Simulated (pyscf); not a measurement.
**Routes from •HN–SiH₂–NH₂ + H₂**

Candidate steps break at most two bonds and form at most two. Each was searched with GFN2-xTB (tblite) first. Single points on ωB97X-D3(BJ)/def2-SVP structures (PySCF, gas phase). Energies: ωB97M-D3(BJ)/def2-TZVP, eV, from the separated reactants, doublet surface; ΔG‡ with ideal gas, 1 atm, RRHO with modes under 100 cm⁻¹ raised to 100, one conformer, R ln 2 for chiral ones without a mode under 150 cm⁻¹.

```tsv
products	type	ΔE‡	ΔE	ΔG‡ 298 K	ΔG‡ 900 K	ν‡ (cm⁻¹)
H₂N–SiH₂–NH₂ + H•	hydrogen abstraction	0.36	-0.39	0.71	1.45	1184i
HN=SiH₂ + NH₃ + H•	concerted fragmentation	2.04	+2.57	–	–	2351i
```

A dash marks a saddle under its separated products, where this table gives no free-energy barrier. Row 2: On the product side the descent ends in an adduct with a N–Si contact, 0.99 eV under the separated species and 0.40 eV under the saddle at ωB97X-D3(BJ)/def2-TZVP. 

Plain bond fissions and candidates not yet searched are not listed, and one of them may be faster. Each barrier is that of the saddle found; lower ones may exist.
